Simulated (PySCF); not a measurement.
# doublet [BHF2]+: levels of theory compared

We compute a comparison of 4 runs (U-revPBE/def2-TZVPP, UM06-L/def2-TZVPP, UPBE0/def2-TZVPP, USVWN5/def2-TZVPP) of doublet [BHF2]+. 

The calculation is run with PySCF 2.14.0.

**1. The molecule**

[BHF2]+: 4 atoms, total charge +1, spin state doublet. As SMILES of the parent species, `FBF`. The coordinates come from a PBE0-D4/def2-TZVP relaxation. That shape belongs to the parent species and isn't relaxed for this state.

Bond lengths: F1–B2 1.313 Å, B2–F3 1.313 Å, B2–H4 1.191 Å. Angles: F1–B2–F3 118.1°, F1–B2–H4 121.0°, F3–B2–H4 121.0°.

**2. The energy at U-revPBE/def2-TZVPP (run 1)**

Contents of run.py:

```python
from pyscf import gto, dft

mol = gto.Mole()
mol.atom = '''
F      1.154300     0.456900    -0.361900
B     -0.001900    -0.031000     0.025200
F     -1.095400     0.528700    -0.438900
H     -0.057000    -0.954600     0.775600
'''
mol.spin = 1
mol.verbose = 3
mol.max_memory = 1860
mol.charge = 1
mol.basis = 'def2-tzvpp'
mol.build()

mf = dft.UKS(mol, xc='revpbe')
mf.grids.level = 5
mf.conv_tol = 1e-10
mf.kernel()
if not mf.converged:
    mf = mf.newton().run(mf.mo_coeff, mf.mo_occ)

energy = mf.e_tot
print('E(%s) = %.9f' % ('REVPBE', energy))
```

On the command line:

```
$ OMP_NUM_THREADS=1 python run.py
```

What it wrote:

```text
converged SCF energy = -224.774738035056  <S^2> = 0.75246814  2S+1 = 2.0024666
E(REVPBE) = -224.774738035
```

Run time: 19 s. Hardware: 1 thread of Intel Xeon Platinum 8259CL at 2.50GHz (Skylake/Cascade Lake), shared host; peak memory 0.55 GiB.

**3. A single-point energy at UM06-L/def2-TZVPP (run 2)**

Contents of calc.py:

```python
from pyscf import gto, dft

mol = gto.M(
    atom=[
    ('F', (1.154300, 0.456900, -0.361900)),
    ('B', (-0.001900, -0.031000, 0.025200)),
    ('F', (-1.095400, 0.528700, -0.438900)),
    ('H', (-0.057000, -0.954600, 0.775600)),
],
    charge=1,
    verbose=4,
    spin=1,
    max_memory=1860,
    basis='def2-tzvpp',
)

myscf = dft.UKS(mol, xc='m06-l')
myscf.grids.level = 5
myscf.conv_tol = 1e-10
myscf.kernel()
if not myscf.converged:
    myscf = myscf.newton().run(myscf.mo_coeff, myscf.mo_occ)

e_final = myscf.e_tot
print(f'total energy: {e_final:.8f} hartree')
```

On the command line:

```
$ OMP_NUM_THREADS=1 python calc.py
```

What it wrote:

```text
PySCF version 2.14.0

[... 102 lines left out ...]
converged SCF energy = -224.809836720759  <S^2> = 0.75467034  2S+1 = 2.0046649
total energy: -224.80983672 hartree
```

Run time: 39 s. Hardware: 1 thread of Intel Xeon Platinum 8259CL at 2.50GHz (Skylake/Cascade Lake), shared host; peak memory 0.61 GiB.

**4. The energy at UPBE0/def2-TZVPP (run 3)**

Contents of run.py:

```python
from pyscf import gto, dft

system = gto.M(
    atom='''
F      1.154300     0.456900    -0.361900
B     -0.001900    -0.031000     0.025200
F     -1.095400     0.528700    -0.438900
H     -0.057000    -0.954600     0.775600
''',
    spin=1,
    verbose=4,
    basis='def2-tzvpp',
    max_memory=1860,
    charge=1,
)

mf = dft.UKS(system)
mf.xc = 'pbe0'
mf.conv_tol = 1e-10
mf.grids.level = 5
mf.kernel()
if not mf.converged:
    mf = mf.newton().run(mf.mo_coeff, mf.mo_occ)

energy = mf.e_tot
print(f'total energy: {energy:.8f} hartree')
```

On the command line:

```
$ OMP_NUM_THREADS=1 python run.py
```

What it wrote:

```text
PySCF version 2.14.0

[... 97 lines left out ...]
converged SCF energy = -224.60656660775  <S^2> = 0.75626232  2S+1 = 2.0062525
total energy: -224.60656661 hartree
```

Run time: 21 s. Hardware: 1 thread of Intel Xeon Platinum 8259CL at 2.50GHz (Skylake/Cascade Lake), shared host; peak memory 0.55 GiB.

**5. The energy at USVWN5/def2-TZVPP (run 4)**

Contents of run.py:

```python
from pyscf import gto, dft

mol = gto.Mole()
mol.atom = 'F 1.154300 0.456900 -0.361900; B -0.001900 -0.031000 0.025200; F -1.095400 0.528700 -0.438900; H -0.057000 -0.954600 0.775600'
mol.spin = 1
mol.charge = 1
mol.max_memory = 1860
mol.basis = 'def2-tzvpp'
mol.verbose = 3
mol.build()

mf = dft.UKS(mol)
mf.xc = 'svwn'
mf.conv_tol = 1e-10
mf.grids.level = 5
mf.kernel()
if not mf.converged:
    mf = mf.newton().run(mf.mo_coeff, mf.mo_occ)

e_final = mf.e_tot
print('Final energy', e_final)
```

On the command line:

```
$ OMP_NUM_THREADS=1 python run.py
```

What it wrote:

```text
converged SCF energy = -223.295943250085  <S^2> = 0.75142372  2S+1 = 2.0014232
Final energy -223.29594325008512
```

Wall time 12 s (1 thread of Intel Xeon Platinum 8259CL at 2.50GHz (Skylake/Cascade Lake), shared host); peak memory 0.38 GiB.

**6. The series**

```tsv
run	level	energy (Eh)	HOMO energy (eV)	LUMO energy (eV)	⟨S²⟩	wall time
1	U-revPBE/def2-TZVPP	-224.774738	-18.67	-17.83	0.752	19 s
2	UM06-L/def2-TZVPP	-224.809837	-18.90	-17.84	0.755	39 s
3	UPBE0/def2-TZVPP	-224.606567	-20.38	-17.07	0.756	21 s
4	USVWN5/def2-TZVPP	-223.295943	-18.97	-18.13	0.751	12 s
```

**7. What came out**

| quantity | value |
| --- | --- |
| run 4: total energy | -223.29594 Eh |
| run 4: HOMO energy (highest over α and β) | -18.97 eV |
| run 4: LUMO energy (lowest over α and β) | -18.13 eV |
| run 4: ⟨S²⟩ | 0.751 |

In words: Totals of different functionals can't be ranked against each other. All runs together took 91 s, the longest 39 s.
